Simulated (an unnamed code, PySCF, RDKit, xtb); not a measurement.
# BSiF: a search for the lowest isomer, part 2 of 2

Task: start from the formula BSiF, draw up candidate structures, narrow them down in stages, and characterise the one that lies lowest at 298.15 K.

xtb, the unnamed code and PySCF; isolated molecules. The steps go on from the part before.

## 9. The final energy

Single points at CCSD(T)/def2-TZVPP on the refined geometries decide the order.

c240a, CCSD(T)/def2-TZVPP:

Contents of input.yaml:

```yaml
crystal:
  periodic: [false, false, false]
  atoms:
    - symbol: B
      position_ang: [0.000000, 0.000000, -0.206758]
    - symbol: F
      position_ang: [0.000000, 0.000000, -1.490545]
    - symbol: Si
      position_ang: [0.000000, 0.000000, 1.697303]
basis:
  gaussian: {orbitals: def2-TZVPP}
magnetization: {spin_polarized: true, initial_magnetization: 2}
correlation: {method: ccsd_t, frozen_orbitals: {B: 1, Si: 5, F: 1}}
scf: {omitted_lower_state_checks: [cluster_reference]}
```

Started as:

```sh
dft run input.yaml --threads 1 --pin off --max-ram 2610MiB --events-out events.jsonl --progress --plain --runs-dir runs
```

Standard output, cut to the lines that bear on the results:

```text
Warning: RAYON_NUM_THREADS=1 ignored (pool sized by the plan → 1); use --threads N
Functional definition: HF
  name "HF"
[...]
656 factors; integrals over basis functions are off by at most 1.5e-3 eV
[...]
mean field -11240.42607457 eV, -413.0780392059 hartree, gradient 3.0e-6 eV, S^2 2.030393; 0 other end points of the search recorded, 0 dependent functions left out
7 core orbitals not correlated: weight in the atoms' cores, before any rotation towards them, 1.000 or more for the frozen orbitals, at most 0.000 for the correlated occupied ones
reference -11240.42607457 eV, -413.0780392059 hartree; 8, 6 occupied and 89, 91 virtual orbitals, 656 factors
second order -10.83866190 eV of doubles, -0.00000000 eV of singles
cycle   1  -11.05861321 eV  change   -2.2e-1 eV  update   9.1e-2
[...]
cycle  11  -11.44797193 eV  change   -2.6e-6 eV  update   6.6e-6
perturbative correction -0.45760798 eV, -0.0168167832 hartree
Total energy: -11252.33165448 eV, -413.5155611978 hartree
Checks for a lower state left out: cluster_reference
```

It took 15 s on 1 thread of Intel Xeon at 2.50GHz (Skylake/Cascade Lake), shared host.

## 10. c901 at CCSD(T)/def2-TZVPP

Contents of input.yaml:

```yaml
crystal:
  periodic: [false, false, false]
  atoms:
    - symbol: B
      position_ang: [0.000000, 0.000000, -0.211273]
    - symbol: F
      position_ang: [0.000000, 0.000000, -1.495969]
    - symbol: Si
      position_ang: [0.000000, 0.000000, 1.707242]
basis:
  gaussian:
    orbitals: def2-TZVPP
correlation:
  method: ccsd_t
  frozen_orbitals: {B: 1, Si: 5, F: 1}
```

Started as:

```sh
dft run input.yaml --threads 1 --pin off --max-ram 2610MiB --events-out events.jsonl --progress --plain --runs-dir runs
```

Standard output, cut to the lines that bear on the results:

```text
Warning: RAYON_NUM_THREADS=1 ignored (pool sized by the plan → 1); use --threads N
[... 2 set-up lines as earlier in the session ...]
[...]
656 factors; integrals over basis functions are off by at most 1.5e-3 eV
[...]
mean field -11239.09810132 eV, -413.0292370891 hartree, gradient 1.0e-5 eV, S^2 0.000000; 2 other end points of the search recorded, 0 dependent functions left out; unrestricted orbitals would lower it
7 core orbitals not correlated: weight in the atoms' cores, before any rotation towards them, 1.000 or more for the frozen orbitals, at most 0.000 for the correlated occupied ones
reference -11239.09810132 eV, -413.0292370891 hartree; 7, 7 occupied and 90, 90 virtual orbitals, 656 factors
second order -11.32110313 eV of doubles, -0.00000000 eV of singles
cycle   1  -11.55634850 eV  change   -2.4e-1 eV  update   1.0e-1
[...]
cycle  14  -12.02547927 eV  change   -9.4e-6 eV  update   3.7e-6
perturbative correction -0.50375649 eV, -0.0185127096 hartree
Total energy: -11251.62733708 eV, -413.4896780108 hartree
```

It took 9.6 s on 1 thread of Intel Xeon at 2.50GHz (Skylake/Cascade Lake), shared host.

For c901 the log finds that unrestricted Hartree-Fock orbitals lie lower, a sign to watch the closed-shell reference there.

## 11. Free energies and the winner

Energies in kcal/mol from c240a; G adds the thermal terms to the CCSD(T)/def2-TZVPP energy. The columns left of the relaxed level are at the tight-binding geometries.

| label | SMILES | spin | r2SCAN-D4/def2-SVP | PBE0-D3(BJ)/def2-SVP | HF/def2-TZVPP | MP2/def2-TZVPP | CCSD(T)/def2-TZVPP | G | share at equilibrium | T1 |
| --- | --- | --- | --- | --- | --- | --- | --- | --- | --- | --- |
| c240a | FB=[Si] | triplet | 0.0 | 0.0 | 0.0 | 0.0 | 0.0 | 0.0 | 100.0 % | 0.019 |
| c901 | FB=[Si] | singlet | 27.7 | 22.6 | 30.6 | 19.5 | 16.2 | 16.9 | < 0.1 % | 0.018 |
| c638t | [B][Si][F] ‡ | triplet | 59.5 | 56.0 | 45.5 | 50.9 | 46.2 | 43.1 | < 0.1 % | 0.041 |

‡ marks the bonded skeleton alone, with all bonds drawn single: no Lewis structure was assigned that passes a check against the bond lengths.

Lowest found: c240a, `FB=[Si]`, a triplet of point group C∞v. Bond lengths: B1–F2 1.284 Å, B1–Si3 1.904 Å. Angles: F2–B1–Si3 180.0°.

```xyz
3

B     0.0000    0.0000   -0.2068
F     0.0000    0.0000   -1.4905
Si    0.0000    0.0000    1.6973
```

## 12. Density, orbitals and dipole (PBE0/def2-TZVPD)

Contents of input.yaml:

```yaml
crystal:
  periodic: [false, false, false]
  atoms:
    - {symbol: B, position_ang: [0.000000, 0.000000, -0.206758]}
    - {symbol: F, position_ang: [0.000000, 0.000000, -1.490545]}
    - {symbol: Si, position_ang: [0.000000, 0.000000, 1.697303]}
basis:
  gaussian: {orbitals: def2-TZVPD}
magnetization: {spin_polarized: true, initial_magnetization: 2}
hamiltonian: {xc: pbe0}
output: {forces: true, orbitals: {seedname: orbitals}}
```

Started as:

```sh
dft run input.yaml --threads 1 --pin off --max-ram 2610MiB --events-out events.jsonl --progress --plain --runs-dir runs
```

Standard output, cut to the lines that bear on the results:

```text
Warning: RAYON_NUM_THREADS=1 ignored (pool sized by the plan → 1); use --threads N
[... 2 set-up lines as earlier in the session ...]
[...]
658 factors; their error is unknown
[...]
mean field -11263.67338532 eV, -413.9323621186 hartree, gradient 2.4e-5 eV, S^2 2.011082; 0 other end points of the search recorded, 0 dependent functions left out
[...]
reference -11263.67341583 eV, -413.9323632397 hartree; 15, 13 occupied and 105, 107 virtual orbitals, 658 factors
Total energy: -11263.67341583 eV, -413.9323632397 hartree
Atom 0 at     0.000000     0.000000    -0.206758 Å, force     0.000000    -0.000000    -0.014915 eV/Å
Atom 1 at     0.000000     0.000000    -1.490545 Å, force    -0.000000     0.000000     0.168157 eV/Å
Atom 2 at     0.000000     0.000000     1.697303 Å, force    -0.000000     0.000000    -0.153242 eV/Å
Dipole moment:    -0.000000    -0.000000    -0.160656 e Å
```

Run time: 7.5 s. Hardware: 1 thread of Intel Xeon at 2.50GHz (Skylake/Cascade Lake), shared host.

## 13. Frequencies after a tight-binding relaxation (GFN2-xTB)

Contents of start.xyz:

```xyz
3
c240a
B      0.000000     0.000000    -0.206758
F      0.000000     0.000000    -1.490545
Si     0.000000     0.000000     1.697303
```

Started as:

```sh
xtb start.xyz --gfn 2 --ohess tight --uhf 2
```

Standard output, cut to the lines that bear on the results:

```text
[...]
         ::                     SUMMARY                     ::
         :::::::::::::::::::::::::::::::::::::::::::::::::::::
         :: total energy              -7.561353024122 Eh    ::
         :: gradient norm              0.000005010293 Eh/a0 ::
         :: HOMO-LUMO gap              2.510425696252 eV    ::
         ::.................................................::
         :: SCC energy                -7.596033503363 Eh    ::
         :: -> isotropic ES            0.025060033933 Eh    ::
         :: -> anisotropic ES          0.000600113796 Eh    ::
         :: -> anisotropic XC         -0.012581563825 Eh    ::
         :: -> dispersion             -0.001161693019 Eh    ::
         :: repulsion energy           0.034680479242 Eh    ::
         :: add. restraining           0.000000000000 Eh    ::
         :: total charge              -0.000000000037 e     ::
         :::::::::::::::::::::::::::::::::::::::::::::::::::::
[...]
          | TOTAL ENERGY               -7.561353024122 Eh   |
          | TOTAL ENTHALPY             -7.553292752087 Eh   |
          | TOTAL FREE ENERGY          -7.579406066939 Eh   |
          | GRADIENT NORM               0.000005022846 Eh/α |
[...]
```

## 14. Electronic excitations (TD-CAM-B3LYP/def2-SVPD)

Contents of job.py:

```python
from pyscf import gto, dft, tdscf

mol = gto.Mole()
mol.atom = [
    ('B', (0.000000, 0.000000, -0.206758)),
    ('F', (0.000000, 0.000000, -1.490545)),
    ('Si', (0.000000, 0.000000, 1.697303)),
]
mol.basis = 'def2-svpd'
mol.charge = 0
mol.max_memory = 1860
mol.spin = 2
mol.verbose = 3
mol.build()

mf = dft.UKS(mol, xc='cam-b3lyp')
mf = mf.density_fit(auxbasis='def2-universal-jkfit')
mf.max_cycle = 100
mf.grids.level = 2
mf.kernel()
if not mf.converged:
    mf = mf.newton().run(mf.mo_coeff, mf.mo_occ)

etot = mf.e_tot
print('E = %.10f Eh' % etot)

td = mf.TDA()
td.nstates = 5
td.kernel()
td.analyze()
roots = td.e * 27.211386
osc = td.oscillator_strength()
print('state   eV      nm      f')
for i, (w, f) in enumerate(zip(roots, osc), 1):
    print('%3d %9.4f %8.1f %9.5f' % (i, w, 1239.842 / w, f))
```

Started as:

```sh
OMP_NUM_THREADS=1 python job.py
```

Standard output:

```text
WARN: HOMO -0.158509926748462 >= LUMO -0.158509926748462

converged SCF energy = -413.902106744428  <S^2> = 2.0071222  2S+1 = 3.0047444
E = -413.9021067444 Eh
Excitation energies (eV)
[2.59161187 2.59161187 3.428981   3.42898309 3.57874964]

** Excitation energies and oscillator strengths **
state   eV      nm      f
  1    2.5916    478.4   0.00327
  2    2.5916    478.4   0.00327
  3    3.4290    361.6   0.00000
  4    3.4290    361.6   0.00000
  5    3.5787    346.4   0.00000
```

The roots found:

| excited state | energy (eV) | strength |
| --- | --- | --- |
| 1 | 2.592 | 0.0033 |
| 2 | 2.592 | 0.0033 |
| 3 | 3.429 | 0.0000 |
| 4 | 3.429 | 0.0000 |
| 5 | 3.579 | 0.0000 |

## 15. The cation at the same geometry (PBE0/def2-TZVPD)

Contents of input.yaml:

```yaml
basis:
  gaussian: {orbitals: def2-TZVPD}
crystal:
  periodic: [false, false, false]
  atoms:
    - {symbol: B, position_ang: [0.000000, 0.000000, -0.206758]}
    - {symbol: F, position_ang: [0.000000, 0.000000, -1.490545]}
    - {symbol: Si, position_ang: [0.000000, 0.000000, 1.697303]}
magnetization: {spin_polarized: true, initial_magnetization: 1}
total_charge: 1
hamiltonian: {xc: {name: PBE0}}
```

Started as:

```sh
dft run input.yaml --threads 1 --pin off --max-ram 2610MiB --events-out events.jsonl --progress --plain --runs-dir runs
```

Standard output, cut to the lines that bear on the results:

```text
Warning: RAYON_NUM_THREADS=1 ignored (pool sized by the plan → 1); use --threads N
[... 2 set-up lines as earlier in the session ...]
[...]
658 factors; their error is unknown
[...]
mean field -11255.00403016 eV, -413.6137691927 hartree, gradient 8.4e-6 eV, S^2 0.755671; 1 other end points of the search recorded, 0 dependent functions left out
reference -11255.00406058 eV, -413.6137703106 hartree; 14, 13 occupied and 106, 107 virtual orbitals, 658 factors
Total energy: -11255.00406058 eV, -413.6137703106 hartree
```

Run time: 14 s. Hardware: 1 thread of Intel Xeon at 2.50GHz (Skylake/Cascade Lake), shared host.

Difference from the parent: 8.67 eV. Only this spin of the product was run; a higher spin can lie lower.

## 16. The anion at the same geometry (PBE0/def2-TZVPD)

Contents of input.yaml:

```yaml
crystal:
  periodic: [false, false, false]
  atoms:
    - {symbol: B, position_ang: [0.000000, 0.000000, -0.206758]}
    - {symbol: F, position_ang: [0.000000, 0.000000, -1.490545]}
    - {symbol: Si, position_ang: [0.000000, 0.000000, 1.697303]}
basis:
  gaussian: {orbitals: def2-TZVPD}
total_charge: -1
magnetization: {spin_polarized: true, initial_magnetization: 1}
hamiltonian: {xc: pbe0}
scf: {lower_state_search: "off"}
```

Started as:

```sh
dft run input.yaml --threads 1 --pin off --max-ram 2610MiB --events-out events.jsonl --progress --plain --runs-dir runs
```

Standard output, cut to the lines that bear on the results:

```text
Warning: RAYON_NUM_THREADS=1 ignored (pool sized by the plan → 1); use --threads N
[... 2 set-up lines as earlier in the session ...]
[...]
658 factors; their error is unknown
[...]
mean field -11264.80749218 eV, -413.9740397768 hartree, gradient 6.2e-6 eV, S^2 0.755664; 0 other end points of the search recorded, 0 dependent functions left out
reference -11264.80752221 eV, -413.9740408803 hartree; 15, 14 occupied and 105, 106 virtual orbitals, 658 factors
Total energy: -11264.80752221 eV, -413.9740408803 hartree
Checks for a lower state left out: stability, starts, cluster_reference, orbital_swaps, neighbouring_geometries, increment
```

It took 4.8 s on 1 thread of Intel Xeon at 2.50GHz (Skylake/Cascade Lake), shared host.

Parent less the species with the added electron: 1.13 eV.

## 17. Polarisability (PBE0/def2-SVPD)

Contents of mol.xyz:

```xyz
3

B      0.000000     0.000000    -0.206758
F      0.000000     0.000000    -1.490545
Si     0.000000     0.000000     1.697303
```

Contents of job.py:

```python
import numpy
from pyscf import gto, dft
from pyscf.prop.polarizability import uks

mol = gto.M(
    atom='mol.xyz',
    max_memory=1860,
    basis='def2-svpd',
    spin=2,
    verbose=3,
)

calc0 = dft.UKS(mol)
calc0.xc = 'pbe0'
calc0 = calc0.density_fit(auxbasis='def2-universal-jkfit')
calc0.grids.level = 3
calc0.max_cycle = 100
calc0.kernel()
if not calc0.converged:
    calc0 = calc0.newton().run(calc0.mo_coeff, calc0.mo_occ)

e_tot = calc0.e_tot
print('E = %.10f Eh' % e_tot)
pol = uks.Polarizability(calc0)
alpha = pol.polarizability()
print('isotropic polarizability %.4f bohr^3' % (numpy.trace(alpha) / 3))
alpha_w = pol.polarizability_with_freq(freq=0.0773)
```

Started as:

```sh
OMP_NUM_THREADS=1 python job.py
```

Standard output:

```text
WARN: HOMO -0.174983443471984 >= LUMO -0.174983443471987

converged SCF energy = -413.689581834456  <S^2> = 2.0112892  2S+1 = 3.0075167
E = -413.6895818345 Eh
isotropic polarizability 52.9517 bohr^3
```

## 18. The singlet at the same geometry (PBE0/def2-TZVPD)

Changes to input.yaml since step 16:

```diff
@@ -8,5 +8,2 @@
   gaussian: {orbitals: def2-TZVPD}
-total_charge: -1
-magnetization: {spin_polarized: true, initial_magnetization: 1}
 hamiltonian: {xc: pbe0}
-scf: {lower_state_search: "off"}
```

Started as:

```sh
dft run input.yaml --threads 1 --pin off --max-ram 2610MiB --events-out events.jsonl --progress --plain --runs-dir runs
```

Standard output, cut to the lines that bear on the results:

```text
Warning: RAYON_NUM_THREADS=1 ignored (pool sized by the plan → 1); use --threads N
[... 2 set-up lines as earlier in the session ...]
[...]
658 factors; their error is unknown
[...]
mean field -11262.67601647 eV, -413.8957094894 hartree, gradient 4.8e-5 eV, S^2 0.000000; 0 other end points of the search recorded, 0 dependent functions left out
reference -11262.67604570 eV, -413.8957105634 hartree; 14, 14 occupied and 106, 106 virtual orbitals, 658 factors
Total energy: -11262.67604570 eV, -413.8957105634 hartree
```

Run time: 3.6 s. Hardware: 1 thread of Intel Xeon at 2.50GHz (Skylake/Cascade Lake), shared host.

It lies 1.00 eV above the triplet.

## 19. Stability of the SCF solution (PBE0/def2-SVP)

Contents of run.py:

```python
# FB=[Si]
from pyscf import gto, dft

system = gto.Mole()
system.atom = [
    ('B', (0.000000, 0.000000, -0.206758)),
    ('F', (0.000000, 0.000000, -1.490545)),
    ('Si', (0.000000, 0.000000, 1.697303)),
]
system.max_memory = 1860
system.verbose = 3
system.spin = 2
system.basis = 'def2-svp'
system.build()

calc0 = dft.UKS(system)
calc0.xc = 'pbe0'
calc0 = calc0.density_fit(auxbasis='def2-universal-jkfit')
calc0.max_cycle = 100
calc0.grids.level = 3
calc0.kernel()
if not calc0.converged:
    calc0 = calc0.newton().run(calc0.mo_coeff, calc0.mo_occ)

etot = calc0.e_tot
print('E(%s) = %.9f' % ('PBE0', etot))
mo_i, mo_e, stable_i, stable_e = calc0.stability(internal=True, external=True, return_status=True)
print('stable: internal', stable_i, 'external', stable_e)
```

Started as:

```sh
OMP_NUM_THREADS=1 python run.py
```

Standard output:

```text
WARN: HOMO -0.174615556246505 >= LUMO -0.174615556246506

converged SCF energy = -413.681245141405  <S^2> = 2.0103364  2S+1 = 3.006883
E(PBE0) = -413.681245141
<class 'pyscf.df.df_jk.DFUKS'> wavefunction is stable in the internal stability analysis
<class 'pyscf.df.df_jk.DFUKS'> wavefunction is stable in the real -> complex stability analysis
<class 'pyscf.df.df_jk.DFUKS'> wavefunction has an UHF/UKS -> GHF/GKS instability
stable: internal True external False
```

The stability test raises a flag; for an open shell a flag towards a general spinor solution can be the free rotation of the spin.

## 20. Summary of results

This closing draws on all 2 parts.

```
                                                       quantity                                                                  value
                                         lowest structure found                                                  FB=[Si], triplet, C∞v
                                                  next finalist                            FB=[Si], singlet, 16.9 kcal/mol higher in G
                      share at equilibrium, among the finalists                                                                100.0 %
                                                         funnel  5 starts, 4 minima at GFN2-xTB, 5 screening runs, 3 relaxed, 3 ranked
harmonic wavenumbers, lowest and highest (PBE0-D3(BJ)/def2-SVP)                                                      270 and 1497 cm⁻¹
                            rotational constants, same geometry                                                            0.1422 cm⁻¹
                                dipole moment (PBE0/def2-TZVPD)                                                                 0.77 D
           HOMO energy (highest over α and β) (PBE0/def2-TZVPD)                                                               -6.37 eV
            LUMO energy (lowest over α and β) (PBE0/def2-TZVPD)                                                               -2.98 eV
                     lowest excitation (TD-CAM-B3LYP/def2-SVPD)                                                    2.59 eV (f = 0.003)
             vertical ionisation energy (to the doublet cation)                                                                8.67 eV
                                     vertical electron affinity                                                                1.13 eV
                                  vertical singlet less triplet                                                               +1.00 eV
```

**Reading.** The search ends on `FB=[Si]`. Among the finalists first place is clear (16.9 kcal/mol); structures outside the list aren't covered. r2SCAN-D4/def2-SVP, PBE0-D3(BJ)/def2-SVP, HF/def2-TZVPP and MP2/def2-TZVPP already put its bonding pattern lowest among the structures in one piece. The closed-shell singlet of the same pattern is poorly described by one determinant, so the gap to it is too large. The stability test raises a flag; for an open shell a flag towards a general spinor solution can be the free rotation of the spin. Lowest found is not proven lowest: the search is finite, and each finalist counts with one conformer.
